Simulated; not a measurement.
**How the surface energy of the (110) face (lowest termination tried) of rutile TiO2 moves with the method**

No measured value is used here.

| level (code) | value (J/m²) |
|---|---|
| PBE | 0.33 |
| PBEsol | 0.53 |
| r²SCAN | ___ |

Complete the blanks.


- r²SCAN, value (J/m²): 0.61

Computed faces are unreconstructed. Every level uses a relaxed slab of four Ti layers (24 atoms). The surface energy of rutile (110) swings between odd and even numbers of layers, so these are values for this thin slab, not thick-slab limits. Each level is taken at its own relaxed cell. The program's density-functional and Hartree–Fock values are scalar-relativistic unless marked +SOC, with PAW data made under PBE.
